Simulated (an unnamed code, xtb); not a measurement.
## Ranking isomers of C3H2F−

5 gas-phase structures of C3H2F−, found in a search over its isomers (lower ones may exist). Each was relaxed with GFN2-xTB:

A. a singlet given by its coordinates
B. `F[C@@H]1[C-]=C1`, a singlet
C. `FC1=[C-]C1`, a singlet
D. `[C-]#CCF`, a singlet
E. `[CH-]=C=CF`, a singlet

A (Å):

```json
{"atom": "C", "x (Å)": "-0.8466", "y (Å)": "0.1883", "z (Å)": "1.3026"}
{"atom": "C", "x (Å)": "-0.5337", "y (Å)": "-0.1516", "z (Å)": "0.1196"}
{"atom": "C", "x (Å)": "-0.3094", "y (Å)": "-0.9679", "z (Å)": "-0.9083"}
{"atom": "F", "x (Å)": "-0.8646", "y (Å)": "1.5498", "z (Å)": "1.7685"}
{"atom": "H", "x (Å)": "0.6710", "y (Å)": "-1.3989", "z (Å)": "-1.1087"}
{"atom": "H", "x (Å)": "-1.0906", "y (Å)": "-1.2456", "z (Å)": "-1.6153"}
```

Close contacts (Å): C1–C2 1.27, C1–F4 1.44, C2–C3 1.33, C3–H5 1.09, C3–H6 1.09.

Question: Estimate their order in r2SCAN-D4/def2-SVPD energy at these geometries, lowest first.

Answer: Calculated order at r2SCAN-D4/def2-SVPD: D (0.000), E (0.309), A (0.380), B (0.486), C (1.075) eV.

Energies above the lowest of each column, in eV; the last columns are at PBE0-D3(BJ)/def2-SVPD geometries and were run for some of them only (a dash: not run or not comparable):

```json
{"structure": "D", "GFN2-xTB": "0.386", "HF/STO-3G": "0.000", "r2SCAN-D4/def2-SVPD": "0.000", "PBE0-D3(BJ)/def2-SVPD": "0.000", "CCSD(T)/def2-SVPD + ΔMP2/def2-TZVPPD": "0.000"}
{"structure": "E", "GFN2-xTB": "0.072", "HF/STO-3G": "0.737", "r2SCAN-D4/def2-SVPD": "0.309", "PBE0-D3(BJ)/def2-SVPD": "0.199", "CCSD(T)/def2-SVPD + ΔMP2/def2-TZVPPD": "0.404"}
{"structure": "A", "GFN2-xTB": "0.000", "HF/STO-3G": "0.434", "r2SCAN-D4/def2-SVPD": "0.380", "PBE0-D3(BJ)/def2-SVPD": "0.285", "CCSD(T)/def2-SVPD + ΔMP2/def2-TZVPPD": "0.470"}
{"structure": "B", "GFN2-xTB": "0.544", "HF/STO-3G": "0.701", "r2SCAN-D4/def2-SVPD": "0.486", "PBE0-D3(BJ)/def2-SVPD": "0.385", "CCSD(T)/def2-SVPD + ΔMP2/def2-TZVPPD": "–"}
{"structure": "C", "GFN2-xTB": "0.760", "HF/STO-3G": "0.711", "r2SCAN-D4/def2-SVPD": "1.075", "PBE0-D3(BJ)/def2-SVPD": "–", "CCSD(T)/def2-SVPD + ΔMP2/def2-TZVPPD": "–"}
```

CCSD(T)/def2-SVPD + ΔMP2/def2-TZVPPD puts D lowest of those it was run on; GFN2-xTB picks A. Frequencies (PBE0-D3(BJ)/def2-SVPD) were run for A, D, E alone. Large T1 diagnostics make some coupled-cluster values less sure. ΔMP2 is the change of the MP2 energy from the smaller to the larger basis.

Over these structures GFN2-xTB departs from r2SCAN-D4/def2-SVPD by 0.256 eV on average once a common shift is removed. The r2SCAN-D4/def2-SVPD energy: about 3.3 s on a shared host. (unnamed code, xtb 6.7.1.)

Hardware for the timed runs behind this: one thread of Intel Xeon at 2.5 GHz (Skylake/Cascade Lake). The machines were shared with other jobs. The unnamed code was a development build.
